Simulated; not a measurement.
Nudged elastic band run: CH₇BS

input.yaml

```yaml
crystal:
  periodic: [false, false, false]
  atoms:
    - { symbol: B, position_ang: [-0.205892, -0.003976, 0.156166] }
    - { symbol: H, position_ang: [-0.483474, 0.250671, 1.300302] }
    - { symbol: H, position_ang: [0.910584, 0.302624, -0.184868] }
    - { symbol: C, position_ang: [-1.366039, 0.09489, -0.937585] }
    - { symbol: H, position_ang: [-2.320168, -0.352984, -0.627909] }
    - { symbol: H, position_ang: [-1.569333, 1.16405, -1.098461] }
    - { symbol: H, position_ang: [-1.099488, -0.318267, -1.919202] }
    - { symbol: S, position_ang: [0.175389, -2.15814, 0.318407] }
    - { symbol: H, position_ang: [-0.949585, -2.603549, 0.918809] }
    - { symbol: H, position_ang: [0.897406, -2.21252, 1.456946] }
basis:
  gaussian: { orbitals: "6-31G*" }
hamiltonian:
  xc: b3lyp
  dispersion: d4
neb:
  order_check: false
  images: 5
  f_tol: 0.03
  max_iterations: 60
  initial_path: linear
  final_atoms:
    - { symbol: B, position_ang: [0.02750602, -0.81485475, -0.7090551] }
    - { symbol: H, position_ang: [-0.0232838, 0.45085186, 2.73399757] }
    - { symbol: H, position_ang: [1.07314145, -0.26814762, -0.90038075] }
    - { symbol: C, position_ang: [-1.33576624, -0.08279453, -0.94820002] }
    - { symbol: H, position_ang: [-2.23042312, -0.68830118, -0.76738043] }
    - { symbol: H, position_ang: [-1.38821138, 0.80691077, -0.3039203] }
    - { symbol: H, position_ang: [-1.37887846, 0.29885213, -1.97824351] }
    - { symbol: S, position_ang: [0.21456241, -2.50734406, -0.13456797] }
    - { symbol: H, position_ang: [-1.0895522, -2.84244165, 0.00610644] }
    - { symbol: H, position_ang: [0.12030533, -0.18993198, 2.38424907] }
```

Command:

```bash
$ dft run input.yaml --threads 1 --pin off --max-ram 2048MiB --backend cpu --events-out ev --progress --plain --runs-dir out
```

Output, in part (warnings, iteration lines, the closing report on the highest movable image, with atoms numbered from 0):

```
NEB end point (image 0): max|allowed force component| = 7.575e-3 eV/Å (the criterion of neb.relax_end_points is 1.000e-2)
NEB end point (image 6): max|allowed force component| = 2.631e-2 eV/Å (the criterion of neb.relax_end_points is 1.000e-2)
NEB iter   1: max|band force component| = 4.672e0 eV/Å  barrier→ = 4.1015 eV  barrier← = 4.7031 eV  Δτ_max = 0.2000 Å  (172 SCF iters)
NEB iter   2: max|band force component| = 4.186e0 eV/Å  barrier→ = 2.6773 eV  barrier← = 3.2789 eV  Δτ_max = 0.1017 Å  (134 SCF iters)
NEB iter   3: max|band force component| = 4.199e0 eV/Å  barrier→ = 2.3274 eV  barrier← = 2.9290 eV  Δτ_max = 0.2000 Å  (133 SCF iters)
NEB iter   4: max|band force component| = 2.780e0 eV/Å  barrier→ = 1.4341 eV  barrier← = 2.0357 eV  Δτ_max = 0.2000 Å  (133 SCF iters)
NEB iter   5: max|band force component| = 4.920e0 eV/Å  barrier→ = 0.8589 eV  barrier← = 1.4605 eV  Δτ_max = 0.1009 Å  (133 SCF iters)
NEB iter   6: max|band force component| = 1.122e0 eV/Å  barrier→ = 0.7002 eV  barrier← = 1.3018 eV  Δτ_max = 0.2000 Å  (133 SCF iters)
NEB iter   7: max|band force component| = 7.355e-1 eV/Å  barrier→ = 0.5928 eV  barrier← = 1.1944 eV  Δτ_max = 0.2000 Å  (134 SCF iters)
NEB iter   8: max|band force component| = 6.759e-1 eV/Å  barrier→ = 0.4838 eV  barrier← = 1.0854 eV  Δτ_max = 0.0734 Å  (129 SCF iters)
NEB iter   9: max|band force component| = 5.866e-1 eV/Å  barrier→ = 0.4258 eV  barrier← = 1.0273 eV  CI = image 2  Δτ_max = 0.2000 Å  (130 SCF iters)
NEB iter  10: max|band force component| = 9.085e-1 eV/Å  barrier→ = 0.6240 eV  barrier← = 1.2256 eV  CI = image 2  Δτ_max = 0.1010 Å  (130 SCF iters)
NEB iter  11: max|band force component| = 5.931e-1 eV/Å  barrier→ = 0.6937 eV  barrier← = 1.2953 eV  CI = image 2  Δτ_max = 0.1820 Å  (126 SCF iters)
NEB iter  12: max|band force component| = 1.151e0 eV/Å  barrier→ = 0.8269 eV  barrier← = 1.4285 eV  CI = image 2  Δτ_max = 0.0807 Å  (130 SCF iters)
NEB iter  13: max|band force component| = 6.512e-1 eV/Å  barrier→ = 0.7721 eV  barrier← = 1.3737 eV  CI = image 2  Δτ_max = 0.0609 Å  (134 SCF iters)
NEB iter  14: max|band force component| = 3.370e-1 eV/Å  barrier→ = 0.7503 eV  barrier← = 1.3519 eV  CI = image 2  Δτ_max = 0.0373 Å  (117 SCF iters)
NEB iter  15: max|band force component| = 1.261e-1 eV/Å  barrier→ = 0.7439 eV  barrier← = 1.3455 eV  CI = image 2  Δτ_max = 0.0240 Å  (123 SCF iters)
NEB iter  16: max|band force component| = 4.855e-2 eV/Å  barrier→ = 0.7435 eV  barrier← = 1.3451 eV  CI = image 2  Δτ_max = 0.0161 Å  (111 SCF iters)
NEB iter  17: max|band force component| = 3.419e-2 eV/Å  barrier→ = 0.7434 eV  barrier← = 1.3450 eV  CI = image 2  Δτ_max = 0.0102 Å  (103 SCF iters)
NEB iter  18: max|band force component| = 2.943e-2 eV/Å  barrier→ = 0.7433 eV  barrier← = 1.3449 eV  CI = image 2  Δτ_max = 0.0000 Å  (226 SCF iters)
Total energy: -12662.06129228 eV, -465.3221698378 hartree
Atom 0 at    -0.004988    -0.278211     0.057823 Å, force    -0.014508    -0.004068    -0.017912 eV/Å
Atom 1 at    -0.152115     0.078824     1.282042 Å, force    -0.001367    -0.001786     0.007386 eV/Å
Atom 2 at     1.088600     0.095520    -0.242881 Å, force     0.001005    -0.006387     0.004451 eV/Å
Atom 3 at    -1.319720     0.011384    -0.778653 Å, force     0.004384     0.010452    -0.013405 eV/Å
Atom 4 at    -2.228188    -0.410234    -0.330155 Å, force     0.001254    -0.001606     0.000795 eV/Å
Atom 5 at    -1.479699     1.093331    -0.877392 Å, force     0.000874    -0.012858     0.007331 eV/Å
Atom 6 at    -1.231657    -0.398296    -1.792719 Å, force     0.002833     0.004924     0.011585 eV/Å
Atom 7 at     0.301898    -2.331326     0.362579 Å, force    -0.002053    -0.001056    -0.000449 eV/Å
Atom 8 at    -1.000624    -2.683667     0.447348 Å, force     0.003467     0.001249     0.001030 eV/Å
Atom 9 at     0.015892    -1.014526     1.254612 Å, force     0.004111     0.011137    -0.000810 eV/Å
Dipole moment:    -0.267520    -0.027887     0.157710 e Å
```

The run converged. Another band between the same ends (5 images) ends at a top of the same energy, where a vibrational analysis finds 1 clearly imaginary mode. The orbitals stay closed-shell, which can raise the energy where a bond breaks towards radicals; this wasn't checked here.

Final band (atoms are numbered from 1 in the order of the input):

```tsv
image	path coordinate (Å)	energy (kJ/mol)	B1–H2 (Å)	S8–H10 (Å)	H2–H10 (Å)
0	0.00	0.0	1.20	1.35	2.83
1	1.07	12.3	1.21	1.34	2.21
2	2.14	71.7	1.28	1.62	1.11
3	2.89	2.3	1.89	2.30	0.76
4	3.65	-45.4	2.56	2.80	0.74
5	4.41	-56.7	3.20	3.22	0.74
6	5.17	-58.0	3.67	3.42	0.74
```

The run took 3.8 min on 1 thread of Arm Neoverse V1, with other jobs on the host, peak memory 0.12 GiB.
